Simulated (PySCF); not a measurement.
## Ionisation and electron attachment of cyclopentadiene

System: cyclopentadiene, `C1=CCC=C1` (C5H6). Numbering: `[CH:1]1=[CH:2][CH2:3][CH:4]=[CH:5]1` These are map numbers, not IUPAC locants.

Computed at ωB97X-D3(BJ)/ma-def2-TZVP // PBE0-D3(BJ)/ma-def2-SVP with PySCF (density fitting, grid level 2). Zero-point and thermal terms (298.15 K, 1 bar) come from unscaled PBE0-D3(BJ)/ma-def2-SVP harmonic frequencies, with soft modes damped to free rotors in the entropy.

Frontier levels of the parent: HOMO -8.63 eV, LUMO 1.32 eV.

Oxidation to the radical cation:
```
Vertical ionisation energy (electronic)              : 8.48 eV
Adiabatic ionisation energy (with zero-point energy) : 8.32 eV
Adiabatic, electronic part                           : 8.33 eV
Vertical gap at the product's structure              : 8.09 eV
Inner reorganisation energy (four-point)             : 391 meV
Relaxation of product / of parent                    : 148 / 243 meV
⟨S²⟩ of the product                                  : 0.774
Largest spin populations                             : C4 0.47, C2 0.47
Largest changes of atomic charge                     : C4 0.21, C2 0.21, C5 0.10, C1 0.10
Distances that move most (Å)                         : C1–C5 1.463 → 1.406; C4–C5 1.352 → 1.401; C1–C2 1.352 → 1.401; C3–C4 1.496 → 1.484
Potential in dichloromethane                         : 6.14 V absolute, 1.44 V against Fc+/Fc computed at 4.70 V (solvation -9 → -217 kJ/mol)
```

Vertical electron affinity to the radical anion: -1.19 eV. The extra electron is not bound at this structure, the number hangs on the basis, and the ion was not relaxed.

Solvents are IEF-PCM continua (electrostatics only, gas-phase structures); absolute potentials refer to an electron at rest in vacuum. Fc+/Fc in dichloromethane, 4.70 V, is ωB97X-D3(BJ)/ma-def2-TZVP on PBE0-D3(BJ)/def2-SVP structures with GFN2-xTB thermal terms. Benchmark calculations put it near 5.0 V in acetonitrile and DMSO, so it is about 0.3 V low, and the value against it can read up to that much too high.

Measured values (NIST Chemistry WebBook, evaluated or the median of agreeing entries): adiabatic ionisation energy 8.57 eV (computed 8.32, difference -0.25).

Time and hardware: the PySCF run behind this (11 atoms in its input) took 9 min of wall time on one thread of Intel Xeon 6975P-C, with a peak memory of 0.75 GiB. The host was shared, so the time is rough.
